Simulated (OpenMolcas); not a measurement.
**CH4BN (SMILES B1CN1): a chain of runs**

Aim: the energy (HF/ANO-R2), then the excited states (CASSCF(2,2)/ANO-R2), then the vertical excitations of CH4BN. 

The results are computed with OpenMolcas 26.06.

## 1. The structure to begin with

CH4BN has 7 atoms, charge 0, and is taken as a singlet. SMILES: `B1CN1`. Geometry: a GFN2-xTB relaxation, a rough one for these elements and not checked as a minimum.

Bond lengths: B1–C2 1.554 Å, B1–N3 1.344 Å, C2–N3 1.459 Å, B1–H4 1.150 Å, C2–H5 1.088 Å, C2–H6 1.088 Å, N3–H7 1.000 Å. Some angles: B1–C2–N3 52.9°, C2–B1–N3 60.0°, B1–N3–C2 67.2°, B1–C2–H5 123.0°, B1–C2–H6 123.0°, N3–C2–H5 115.9°, N3–C2–H6 115.9°, C2–B1–H4 156.0°, N3–B1–H4 144.1°, B1–N3–H7 160.4°.

## 2. A single-point energy at HF/ANO-R2 (sfX2C, RICD fitting) (run 1)

The input, mol.xyz:

```xyz
7

B     -0.809240    -0.393500    -0.371710
C      0.139690     0.712950     0.165900
N      0.426620    -0.712960     0.048980
H     -1.783620    -0.820210    -0.809050
H      0.714220     1.368880    -0.485570
H      0.078850     1.104540     1.179190
H      1.233490    -1.259700     0.272260
```

The input, step1.inp:

```
&gateway
coord
mol.xyz
basis
ANO-R2
group
NoSym
ricd
&seward
&scf
prorbitals
1 2
```

Run with:

```sh
export MOLCAS_MEM=1860
pymolcas step1.inp > step1.log
```

Log:

```text
--- Start Module: gateway ---

                                              &GATEWAY

                       available to each process: 1.9 GB of memory, 1 thread

++    Symmetry information:
      ---------------------

                    Character Table for C1

                             E
                    a        1  x, y, xy, Rz, z, xz, Ry, yz, Rx, I
--

++    Basis set information:
      ----------------------

      Basis set label: B.ANO-R...4S4P2D1F.

[... 193 lines left out ...]
      Nuclear repulsion energy =   63.22292040
[... 44 lines left out ...]
                                   SCF        iterations: Energy and convergence statistics
[... 19 lines left out ...]
 *                                             SCF/KS-DFT Program, Final results                                             *
[... 144 lines left out ...]
      Dipole Moment (debye):
[... 11 lines left out ...]
--- Stop Module: scf /rc=_RC_ALL_IS_WELL_ ---
--- Module scf spent 4 seconds ---

.##################.
.# Happy landing! #.
.##################.

    Timing: Wall=8.52 User=7.90 System=0.56
```

It took 8.7 s on 1 thread of Intel Xeon 6975P-C (Granite Rapids), shared host; peak memory 0.15 GiB.

## 3. The excited states at CASSCF(2,2)/ANO-R2 (sfX2C, RICD fitting, 3 states averaged) (run 2)

mol.xyz is that of step 2.

The input, step2.input:

```
* CH4BN CASSCF

&GATEWAY
  Coord
  mol.xyz
  Basis
  ANO-R2
  Group
  NoSym
  RICD

&SEWARD

&RASSCF
  FileOrb
  $CurrDir/step1.ScfOrb
  Spin
  1
  Nactel
  2 0 0
  Inactive
  10
  Ras2
  2
  CIRoot
  3 3 1
  OrbListing
  Few
```

Run with:

```sh
export MOLCAS_MEM=1860
pymolcas step2.input > step2.log
```

Log:

```text
--- Start Module: gateway ---

                                              &GATEWAY

                       available to each process: 1.9 GB of memory, 1 thread

++    Symmetry information:
      ---------------------

                    Character Table for C1

                             E
                    a        1  x, y, xy, Rz, z, xz, Ry, yz, Rx, I
--

++    Basis set information:
      ----------------------

      Basis set label: B.ANO-R...4S4P2D1F.

[... 193 lines left out ...]
      Nuclear repulsion energy =   63.22292040
[... 91 lines left out ...]
      conf/sym  11     Coeff  Weight
[... 12 lines left out ...]
      Natural orbitals and occupation numbers for root  1
[... 29 lines left out ...]
::    RASSCF root number  1 Total energy:   -119.37145397
[... 185 lines left out ...]
      Von Neumann Entropy (Root   3) =  0.00693
[... 85 lines left out ...]
      Spin density orbitals for root   3 are written to the SPDORB.3 file
[... 1 line left out ...]
--- Stop Module: rasscf /rc=_RC_ALL_IS_WELL_ ---
           step2.RasOrb.3 step2.rasscf.h5 step2.SpdOrb.1 step2.SpdOrb.2 step2.SpdOrb.3 xmldump
--- Module rasscf spent 36 seconds ---

.##################.
.# Happy landing! #.
.##################.

    Timing: Wall=41.24 User=39.36 System=1.86
```

It took 41 s on 1 thread of Intel Xeon 6975P-C (Granite Rapids), shared host; peak memory 0.15 GiB.

The roots found:

```
excited state  energy (eV)
            1        6.563
            2       15.985
```

## 4. The vertical excitations at CASSCF(2,2)/ANO-R2 (sfX2C, RICD fitting, 3 states averaged) (run 3)

mol.xyz is that of step 3.

The input, step3.input:

```
* CH4BN CASSCF

&GATEWAY
 Coord = mol.xyz
 Basis = ANO-R2
 Group = NoSym
 RICD

&SEWARD

&RASSCF
 FileOrb = $CurrDir/step2.RasOrb
 Spin = 1
 Nactel = 2 0 0
 Inactive = 10
 Ras2 = 2
 CIRoot = 3 3 1
 OrbListing = Few

&RASSI
 NrOfJobIphs = 1 all
```

Run with:

```sh
export MOLCAS_MEM=1860
pymolcas step3.input > step3.log
```

Log:

```text
--- Start Module: gateway ---

                                              &GATEWAY

                       available to each process: 1.9 GB of memory, 1 thread

++    Symmetry information:
      ---------------------

                    Character Table for C1

                             E
                    a        1  x, y, xy, Rz, z, xz, Ry, yz, Rx, I
--

++    Basis set information:
      ----------------------

      Basis set label: B.ANO-R...4S4P2D1F.

[... 284 lines left out ...]
      conf/sym  11     Coeff  Weight
[... 24 lines left out ...]
      Natural orbitals and occupation numbers for root  3
[... 80 lines left out ...]
      Dipole Moment (debye):
[... 213 lines left out ...]
      Spin density orbitals for root   2 are written to the SPDORB.2 file
[... 135 lines left out ...]
 O_p : dipole oscillator strength in velocity gauge
[... 11 lines left out ...]
 Number of problematic transitions =                     3

--

 Electric-dipole - electric-octupole not included
 Electric-dipole - magnetic-quadrupole not included

      ****************************************************************************************************
      *                                    Special properties section                                    *
      ****************************************************************************************************

--- Stop Module: rassi /rc=_RC_ALL_IS_WELL_ ---

.##################.
.# Happy landing! #.
.##################.

    Timing: Wall=10.08 User=9.33 System=0.72
```

Run time: 11 s. Hardware: 1 thread of Intel Xeon 6975P-C (Granite Rapids), shared host; peak memory 0.15 GiB.

The roots found:

```
excited state  energy (eV)  strength
            1        6.563    0.0178
            2       15.985    0.0017
```

## 5. What came out

```
                                                                    quantity          value
                                              run 1, HF/ANO-R2: total energy  -119.38851 Eh
                                             run 1, HF/ANO-R2: dipole moment         0.92 D
                                               run 1, HF/ANO-R2: HOMO energy      -10.76 eV
                                               run 1, HF/ANO-R2: LUMO energy        1.95 eV
                                             run 1, HF/ANO-R2: HOMO–LUMO gap       12.71 eV
                  run 2, CASSCF(2,2)/ANO-R2: energy of the lowest of 3 roots  -119.37145 Eh
                   run 2, CASSCF(2,2)/ANO-R2: dipole moment (CASSCF density)         1.13 D
run 2, CASSCF(2,2)/ANO-R2: lowest excitation energy within this active space        6.56 eV
```

Mulliken charges (run 1, HF/ANO-R2) run from -0.20 on C2 to +0.18 on H7; they depend strongly on the basis. The brightest of the 2 transitions from the ground state lies at 6.56 eV (189 nm, f = 0.018).
